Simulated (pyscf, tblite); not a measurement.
**Routes from H₂C=NH (SMILES C=N) + CH₃• (SMILES [CH3])**

Candidate steps break at most two bonds and form at most two. Each was searched with GFN2-xTB (tblite) first. Single points on ωB97X-D3(BJ)/def2-SVP structures (PySCF, gas phase). MP2 and CC: frozen core, UHF for open shells. ΔMP2 is the change of the MP2 total energy from the triple- to the quadruple-zeta basis. Energies: CCSD(T)/def2-TZVPP + ΔMP2(QZVPP), kcal/mol, from the separated reactants, doublet surface.

| products | type | ΔE‡ | ΔE | ΔG‡ 298 K | ΔG‡ 900 K | ν‡ (cm⁻¹) |
|---|---|---|---|---|---|---|
| H₃C–CH₂–NH• | addition | 6.1 | -23.1 | 17.0 | 36.1 | 440i |
| •H₂C–NH–CH₃ | addition | 10.7 | -23.2 | 21.4 | 40.3 | 512i |

Candidates for which no direct saddle was found, with how the search ended (this doesn't prove that none exists):
- CH₂ + H₃C–NH•: no maximum along the driven path
- H₂C=N• + CH₄, by a double shift (a hydrogen from carbon to CH₃• while the one on nitrogen moves to carbon): saddle search did not converge. The plain abstraction of the hydrogen on nitrogen is a different step, not searched here.

Plain bond fissions and candidates not yet searched are not listed, and one of them may be faster. Each barrier is that of the saddle found; lower ones may exist. The CCSD(T) − MP2 part came from the unnamed code, without density fitting, on the same reference. A UHF reference is spin-contaminated (<S²> up to 1.00), which harms MP2 most.
